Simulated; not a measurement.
# Nudged elastic band run: C2H6O2S2

input.yaml

```yaml
crystal:
  periodic: [false, false, false]
  atoms:
    - { symbol: C, position_ang: [0.790465, -1.565352, 0.828932] }
    - { symbol: S, position_ang: [0.982388, 0.236867, 0.8722] }
    - { symbol: C, position_ang: [-0.33438, 0.683907, -0.311573] }
    - { symbol: O, position_ang: [-0.155252, -0.038621, -1.463569] }
    - { symbol: O, position_ang: [-1.614254, 0.40747, 0.159565] }
    - { symbol: S, position_ang: [-0.25082, 2.520835, -0.592006] }
    - { symbol: H, position_ang: [-0.254439, -1.836241, 0.997909] }
    - { symbol: H, position_ang: [1.129779, -1.968872, -0.126363] }
    - { symbol: H, position_ang: [1.403415, -1.96856, 1.639089] }
    - { symbol: H, position_ang: [-0.943537, 0.114666, -2.009771] }
    - { symbol: H, position_ang: [-1.709985, 0.819849, 1.030768] }
    - { symbol: H, position_ang: [1.03362, 2.538852, -0.99118] }
basis:
  gaussian: { orbitals: "6-31G*" }
hamiltonian:
  xc: pbe0
neb:
  order_check: false
  images: 5
  f_tol: 0.05
  max_iterations: 60
  final_atoms:
    - { symbol: C, position_ang: [0.82393781, -1.21214161, 1.16179542] }
    - { symbol: S, position_ang: [1.01126588, -0.81854704, -0.58948253] }
    - { symbol: C, position_ang: [-0.38677161, 0.35324572, -0.78701643] }
    - { symbol: O, position_ang: [-0.46015421, 0.52066648, -2.14260436] }
    - { symbol: O, position_ang: [-1.60816069, -0.12430771, -0.33133808] }
    - { symbol: S, position_ang: [-0.1175764, 1.9734454, 0.11428615] }
    - { symbol: H, position_ang: [0.84755549, -0.30738672, 1.77822837] }
    - { symbol: H, position_ang: [-0.09089645, -1.7824815, 1.35065351] }
    - { symbol: H, position_ang: [1.67700779, -1.83924937, 1.43306253] }
    - { symbol: H, position_ang: [-1.16964315, 1.16122364, -2.31030177] }
    - { symbol: H, position_ang: [-1.60582183, -0.12298744, 0.63677181] }
    - { symbol: H, position_ang: [1.15625737, 2.14332015, -0.28005362] }
  initial_path:
    images:
      - { positions_ang: [[0.790465, -1.565352, 0.828932], [0.982388, 0.236867, 0.8722], [-0.33438, 0.683907, -0.311573], [-0.155252, -0.038621, -1.463569], [-1.614254, 0.40747, 0.159565], [-0.25082, 2.520835, -0.592006], [-0.254439, -1.836241, 0.997909], [1.129779, -1.968872, -0.126363], [1.403415, -1.96856, 1.639089], [-0.943537, 0.114666, -2.009771], [-1.709985, 0.819849, 1.030768], [1.03362, 2.538852, -0.99118]] }
      - { positions_ang: [[0.79681398, -1.54381505, 0.92292572], [1.1024421, 0.09492811, 0.55881544], [-0.3195978, 0.60565397, -0.40870441], [-0.22068276, 0.07956342, -1.63922311], [-1.51119006, 0.19442829, 0.11637484], [-0.29081961, 2.41863672, -0.45621505], [-0.09415406, -1.55860196, 1.29879397], [0.81886737, -2.04734112, 0.10178724], [1.49218682, -1.95322216, 1.6091148], [-0.93899649, 0.43439011, -2.07735696], [-1.75487175, 0.70547326, 0.83572453], [0.99700224, 2.5147064, -0.828036]] }
      - { positions_ang: [[0.80316297, -1.52227809, 1.01691944], [1.2224962, -0.04701079, 0.24543087], [-0.30481561, 0.52740095, -0.50583583], [-0.28611352, 0.19774784, -1.81487722], [-1.40812611, -0.01861343, 0.07318469], [-0.33081921, 2.31643843, -0.3204241], [0.06613089, -1.28096292, 1.59967894], [0.50795574, -2.12581024, 0.32993748], [1.58095865, -1.93788431, 1.57914061], [-0.93445597, 0.75411422, -2.14494292], [-1.7997585, 0.59109753, 0.64068105], [0.96038448, 2.4905608, -0.66489201]] }
      - { positions_ang: [[0.80951195, -1.50074114, 1.11091316], [1.3425503, -0.18894968, -0.06795369], [-0.29003341, 0.44914792, -0.60296724], [-0.35154427, 0.31593227, -1.99053134], [-1.30506217, -0.23165514, 0.02999453], [-0.37081882, 2.21424015, -0.18463316], [0.22641583, -1.00332388, 1.90056392], [0.19704412, -2.20427935, 0.55808772], [1.66973047, -1.92254647, 1.54916641], [-0.92991546, 1.07383833, -2.21252888], [-1.84464526, 0.47672179, 0.44563758], [0.92376672, 2.4664152, -0.50174801]] }
      - { positions_ang: [[0.81432057, -1.40454129, 1.12787392], [1.23212216, -0.39881547, -0.24179664], [-0.32227948, 0.41718052, -0.66431697], [-0.38774759, 0.384177, -2.04122234], [-1.40609501, -0.19587267, -0.09044967], [-0.28640468, 2.13397523, -0.08499339], [0.43346238, -0.77134482, 1.8597854], [0.10106393, -2.06368007, 0.82227632], [1.67215625, -1.89478077, 1.51046512], [-1.00982469, 1.10296677, -2.24511985], [-1.76503745, 0.27681871, 0.50934899], [1.0012636, 2.35871685, -0.42784988]] }
      - { positions_ang: [[0.81912919, -1.30834145, 1.14483467], [1.12169402, -0.60868125, -0.41563959], [-0.35452554, 0.38521312, -0.7256667], [-0.4239509, 0.45242174, -2.09191335], [-1.50712785, -0.16009019, -0.21089387], [-0.20199054, 2.05371032, 0.01464638], [0.64050894, -0.53936577, 1.81900689], [0.00508374, -1.92308078, 1.08646491], [1.67458202, -1.86701507, 1.47176382], [-1.08973392, 1.1320952, -2.27771081], [-1.68542964, 0.07691563, 0.5730604], [1.07876049, 2.2510185, -0.35395175]] }
      - { positions_ang: [[0.82393781, -1.21214161, 1.16179542], [1.01126588, -0.81854704, -0.58948253], [-0.38677161, 0.35324572, -0.78701643], [-0.46015421, 0.52066648, -2.14260436], [-1.60816069, -0.12430771, -0.33133808], [-0.1175764, 1.9734454, 0.11428615], [0.84755549, -0.30738672, 1.77822837], [-0.09089645, -1.7824815, 1.35065351], [1.67700779, -1.83924937, 1.43306253], [-1.16964315, 1.16122364, -2.31030177], [-1.60582183, -0.12298744, 0.63677181], [1.15625737, 2.14332015, -0.28005362]] }
```

Launched with:

```bash
$ dft run input.yaml --threads 2 --pin off --max-ram 3072MiB --backend cpu --events-out ev --progress --plain --runs-dir out
```

Output, in part (warnings, iteration lines, the closing report on the highest movable image, with atoms numbered from 0):

```
NEB end point (image 0): max|allowed force component| = 1.339e-2 eV/Å (the criterion of neb.relax_end_points is 1.000e-2)
NEB end point (image 6): max|allowed force component| = 3.817e-3 eV/Å (the criterion of neb.relax_end_points is 1.000e-2)
NEB iter   1: max|band force component| = 9.792e0 eV/Å  barrier→ = 1.6722 eV  barrier← = 1.5490 eV  Δτ_max = 0.2000 Å  (190 SCF iters)
NEB iter   2: max|band force component| = 1.119e0 eV/Å  barrier→ = 0.4718 eV  barrier← = 0.3485 eV  Δτ_max = 0.1469 Å  (146 SCF iters)
NEB iter   3: max|band force component| = 4.881e-1 eV/Å  barrier→ = 0.3859 eV  barrier← = 0.2627 eV  CI = image 3  Δτ_max = 0.2000 Å  (146 SCF iters)
NEB iter   4: max|band force component| = 5.344e-1 eV/Å  barrier→ = 0.3466 eV  barrier← = 0.2234 eV  CI = image 3  Δτ_max = 0.0994 Å  (146 SCF iters)
NEB iter   5: max|band force component| = 6.016e-1 eV/Å  barrier→ = 0.3168 eV  barrier← = 0.1935 eV  CI = image 3  Δτ_max = 0.1995 Å  (146 SCF iters)
NEB iter   6: max|band force component| = 4.546e-1 eV/Å  barrier→ = 0.2710 eV  barrier← = 0.1477 eV  CI = image 3  Δτ_max = 0.0821 Å  (146 SCF iters)
NEB iter   7: max|band force component| = 1.448e-1 eV/Å  barrier→ = 0.2554 eV  barrier← = 0.1322 eV  CI = image 3  Δτ_max = 0.0396 Å  (143 SCF iters)
NEB iter   8: max|band force component| = 4.606e-2 eV/Å  barrier→ = 0.2532 eV  barrier← = 0.1300 eV  CI = image 3  Δτ_max = 0.0000 Å  (279 SCF iters)
Total energy: -27920.45584946 eV, -1026.0578273031 hartree
Atom 0 at     0.719785    -1.461578     1.098733 Å, force    -0.019695     0.024439    -0.000468 eV/Å
Atom 1 at     1.340134    -0.150979     0.019375 Å, force     0.004439    -0.014584    -0.003541 eV/Å
Atom 2 at    -0.245320     0.534590    -0.647959 Å, force    -0.008105     0.045272     0.016959 eV/Å
Atom 3 at    -0.206900     0.310746    -1.998021 Å, force    -0.007688    -0.002121    -0.031563 eV/Å
Atom 4 at    -1.383241    -0.070485    -0.136426 Å, force     0.008528     0.017346     0.038332 eV/Å
Atom 5 at    -0.418162     2.359878    -0.247150 Å, force     0.014714    -0.033055    -0.014902 eV/Å
Atom 6 at     0.224945    -1.069554     1.992419 Å, force     0.003628     0.000044     0.000313 eV/Å
Atom 7 at     0.048748    -2.132078     0.559808 Å, force     0.002461    -0.002957    -0.002569 eV/Å
Atom 8 at     1.604821    -2.019089     1.416331 Å, force     0.010850    -0.009245    -0.000444 eV/Å
Atom 9 at    -0.987866     0.747426    -2.378118 Å, force     0.020982    -0.001339     0.001491 eV/Å
Atom 10 at    -1.497132     0.223582     0.780153 Å, force    -0.020146    -0.027939    -0.004951 eV/Å
Atom 11 at     0.877188     2.672342    -0.425143 Å, force    -0.009968     0.004139     0.001343 eV/Å
Dipole moment:    -0.189836    -0.070508     0.307888 e Å
```

The forces met the threshold. A vibrational analysis at the climbing image gives one clearly imaginary mode, 86i cm⁻¹: a first-order saddle point.

Final band (atoms are numbered from 1 in the order of the input):

```csv
image,path coordinate (Å),energy (eV),dihedral C1–S2–C3–O5 (°)
0,0.00,0.000,68
1,1.00,0.034,56
2,2.00,0.169,31
3,3.01,0.253,2
4,3.67,0.217,-17
5,4.33,0.154,-35
6,4.99,0.123,-52
```

Time of the run: 2.9 min on 2 threads of Arm Neoverse V1 (shared host), peak memory 0.27 GiB.
